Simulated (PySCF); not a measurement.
C$_{2}$H$_{6}$S, triplet, at the geometry of the source list (a higher spin typed on purpose: for a closed-shell molecule this is an excited state) (in this run its highest filled SCF level lies above zero, so its values depend strongly on the basis, on diffuse functions most of all). Base run: PySCF with MP2/STO-3G.

Here is a job for PySCF.
```python
from pyscf import gto, scf, mp

mol = gto.Mole()
mol.atom = '''
    C    -0.79640000    0.53010000    0.05840000
    C     0.09700000   -0.67710000   -0.14880000
    S     1.71710000   -0.49070000    0.67610000
    H    -1.76070000    0.36040000   -0.41580000
    H    -0.34760000    1.42080000   -0.37700000
    H    -0.95460000    0.70670000    1.11970000
    H    -0.33710000   -1.56940000    0.30160000
    H     0.27990000   -0.86670000   -1.20670000
    H     2.10240000    0.58600000   -0.00740000
'''
mol.basis = 'sto-3g'
mol.spin = 2
mol.verbose = 5
mol.build()

mf = scf.UHF(mol)
mf.kernel()

pt = mp.MP2(mf, frozen=7)
pt.kernel()
print('E(MP2) = %.10f' % pt.e_tot)
```

The base run was repeated with changes; each row names its change, and settings that it needs were set with it.

| change | basis functions | E (Eh) | MP2 correlation (Eh) | SCF-reference HOMO (eV) | SCF-reference dipole (D) |
|---|---|---|---|---|---|
| base | 25 | -471.31879 | -0.11182 | 0.17 | 1.94 |
| basis = 6-31G | 43 | -476.67903 | -0.22847 | -3.22 | 2.10 |
| basis = 3-21G | 43 | -474.35760 | -0.23075 | -3.22 | 1.99 |
| basis = pcseg-0 | 43 | -476.01923 | -0.23113 | -3.49 | 3.22 |
| basis = 6-31G* | 58 | -476.90569 | -0.36646 | -3.72 | 1.62 |
| basis = pcseg-1 | 76 | -476.92618 | -0.41003 | -3.74 | 1.74 |
| basis = cc-pVDZ | 76 | -476.98370 | -0.41491 | -3.57 | 1.94 |
| basis = def2-SVP | 76 | -476.78802 | -0.41329 | -3.47 | 2.24 |
| basis = 6-31G** | 76 | -476.95805 | -0.40691 | -3.72 | 1.58 |
| basis = def2-SVPD | 115 | -476.83677 | -0.43690 | -3.72 | 1.64 |
| basis = 6-311++G** | 116 | -477.04310 | -0.43589 | -3.67 | 3.03 |
| basis = 6-311+G(2d,p) | 125 | -477.07076 | -0.45961 | -3.82 | 1.40 |
| basis = aug-cc-pVDZ | 127 | -477.02641 | -0.43515 | -3.63 | 3.22 |

Totals compare only among sets that treat the same electrons; sets with core potentials leave the core out.

Open shells are given as the SCF converged; they aren't shown to be the lowest states, and a large step between rows can be another state.
